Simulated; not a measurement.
Input (PBE-QIDH/def2-TZVPD):

Input:
```yaml
crystal:
  periodic: [false, false, false]
  atoms:
    - {symbol: O, position_ang: [-0.00000000, -0.00000000, -0.71416636]}
    - {symbol: F, position_ang: [0.00000000, 0.00000000, 0.63481454]}
basis:
  gaussian:
    orbitals: def2-TZVPD
hamiltonian:
  xc: {name: PBE-QIDH}
magnetization: {spin_polarized: true, initial_magnetization: 1}
correlation: {electrons: outside_noble_gas}
```

End of the output:

```
integrals: 0.03 GiB planned
513 factors; integrals over basis functions are off by at most 7.2e-4 eV
mean field: 0.21 GiB planned
mean field evaluation 1: about -4749.7394 eV, gradient 1.3e1 eV
mean field evaluation 2: about -4749.8024 eV, gradient 1.3e1 eV
mean field evaluation 4: about -4750.5268 eV, gradient 3.3e0 eV
mean field evaluation 8: about -4750.6173 eV, gradient 6.8e-1 eV
mean field evaluation 16: about -4750.6312 eV, gradient 5.2e-3 eV
mean field -4750.63119587 eV, -174.5824763546 hartree, gradient 3.9e-6 eV, S^2 0.757883; 0 other end points of the search recorded, 0 dependent functions left out
2 core orbitals not correlated
reference -4750.63120586 eV, -174.5824767219 hartree; 7, 6 occupied and 71, 72 virtual orbitals, 513 factors
second order -13.73481665 eV of doubles, -0.00000000 eV of singles
Total energy: -4755.20947808 eV, -174.7507251226 hartree
```
